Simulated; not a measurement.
Atomisation energy: 7 cases among saturated hydrocarbons, in kcal/mol, species as SMILES. Conventions: frozen cores in correlated levels; six Cartesian d functions in 6-31G* and its kin unless marked 5d; no dispersion term unless named; 6-311+G** with 5d; spin-orbit terms left out; atomisation electronic, to ground-state atoms; non-relativistic; UHF or UKS for open shells. Basis-set limits of correlation are two-point, X^-3; Hartree-Fock from the larger set. The bracket is a focal-point correction in the basis named. Ab initio and DFT rows: single points at B3LYP-D3(BJ) geometries.

Coupled cluster is a level with limits of its own, used here on species with T1 under 0.025 (0.045 for open shells) and stable references: (a) RI-MP2/CBS(aug-cc-pVTZ,aug-cc-pVQZ)+[CCSD(T)-MP2]/aug-cc-pVTZ; (b) RI-MP2/CBS(cc-pVTZ,cc-pVQZ)+[CCSD(T)-MP2]/cc-pVTZ; (c) CCSD(T)/CBS(def2-TZVPPD,def2-QZVPPD).

```csv
species,atoms,coupled cluster,difference of HF/STO-3G,difference of PBE/6-311+G**,difference of B3LYP/6-31G*,difference of B3LYP/cc-pVDZ,difference of MP2/6-31G*,difference of PBE/def2-TZVPD,difference of B3LYP-D3(BJ)/def2-TZVPD (unnamed code + dftd3)
C (CH4),5,419.5 (c),-4.1,-0.7,1.5,-5.9,-38.8,0.0,1.8
C1CC1,9,852.3 (a),-54.5,12.0,-2.3,-15.3,-61.5,15.3,1.1
C1[C@H]2C[C@@H]12,10,983.7 (b),-101.1,22.6,-4.1,-18.6,-62.2,27.4,0.2
CCC [propane],11,1007.0 (b),-29.4,4.8,-1.0,-17.1,-81.1,7.1,1.2
C1CCC1,12,1148.6 (b),-52.8,14.4,-3.0,-20.5,-81.9,18.0,0.3
C12(CC1)CC2,13,1282.3 (b),-102.8,26.7,-3.7,-23.1,-81.2,32.5,2.4
CCCC,14,1301.4 (b),-42.5,7.5,-2.5,-22.8,-101.8,10.7,1.2
```

```
level                                     cases  mean signed difference  mean absolute difference  median absolute difference  largest absolute difference
----------------------------------------  -----  ----------------------  ------------------------  --------------------------  ---------------------------
HF/STO-3G                            7                  -55.31                     55.31                       52.80                        102.8
PBE/6-311+G**                        7                   12.47                     12.67                       12.00                         26.7
B3LYP/6-31G*                         7                   -2.16                      2.59                        2.50                          4.1
B3LYP/cc-pVDZ                        7                  -17.61                     17.61                       18.60                         23.1
MP2/6-31G*                           7                  -72.64                     72.64                       81.10                        101.8
PBE/def2-TZVPD                       7                   15.86                     15.86                       15.30                         32.5
B3LYP-D3(BJ)/def2-TZVPD (unnamed code + dftd3)      7                    1.17                      1.17                        1.20                          2.4
```

HF/STO-3G lies above in 0 of 7 cases and within 2 kcal/mol in 0; mean signed difference -55.31 kcal/mol, mean absolute 55.31 kcal/mol (47.27 over the 4 cases of up to 11 atoms, 66.03 over the larger). These figures hold for the species listed.

How the rows were picked: cases drawn at random among the computed members of the class with clean coupled-cluster diagnostics. The batch they came from held 7 cases of this property in the class: 0 with a tabulated value, 7 with clean coupled cluster alone, 0 with neither, which enter no statistics. The levels are drawn from those run on every case listed, the commonest habits more often. No case is left out for the size of its miss. Left out are saddle points of the reference geometry, anions that the best level run finds unbound, excited spin states, species near biochemistry, 298 K rows of species without real B3LYP wavenumbers, cases with under five habitual levels, runs that failed or that the program found above a lower state of the same kind, table entries that another table contradicts, and a share of species set aside by lot.
